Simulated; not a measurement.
Input file for the program: R-PBE/def2-TZVPPD on CH5N (SMILES CN) with ghost functions, monomers drawn apart or pushed together. Files ending in .json are basis or fitting sets from the Basis Set Exchange.

Input:
```yaml
crystal:
  periodic: [false, false, false]
  atoms:
    - {symbol: C, position_ang: [-0.36723617, 0.71827870, 5.47471449]}
    - {symbol: N, position_ang: [0.74642998, -0.16723781, 5.14268937]}
    - {symbol: H, position_ang: [0.01781873, 1.60356780, 5.98303519]}
    - {symbol: H, position_ang: [-1.03451561, 0.20915162, 6.17178010]}
    - {symbol: H, position_ang: [-0.96715939, 1.05509358, 4.61846264]}
    - {symbol: H, position_ang: [1.39670575, 0.28272673, 4.51053844]}
    - {symbol: H, position_ang: [0.42067578, -1.01138559, 4.68857020]}
basis:
  gaussian:
    orbitals: def2-TZVPPD.json
    ghost_atoms:
      - {symbol: Ge, position_ang: [-0.11633913, -0.18633466, 0.27624176]}
      - {symbol: H, position_ang: [-0.49513572, -0.10737616, -1.21030358]}
      - {symbol: H, position_ang: [1.11741138, -1.08656079, 0.44048816]}
      - {symbol: H, position_ang: [-1.28880555, -0.77367958, 1.07495295]}
      - {symbol: H, position_ang: [0.20355214, 1.22091648, 0.80055634]}
hamiltonian:
  xc: {name: PBE}
scf: {lower_state_search: off}
```

The head of its log:

```
Functional definition: PBE
[...]
these checks for a lower state are left out or cut short: stability, starts, cluster_reference, orbital_swaps, neighbouring_geometries, increment
integrals: 0.19 GiB planned
1224 factors; their error is unknown
mean field: 1.32 GiB planned
mean field evaluation 1: about -2595.7951 eV, gradient 6.9e1 eV
mean field evaluation 2: about -2544.9861 eV, gradient 1.4e2 eV
```

Question: Predict the final total energy.

Answer: -95.7688 hartree.
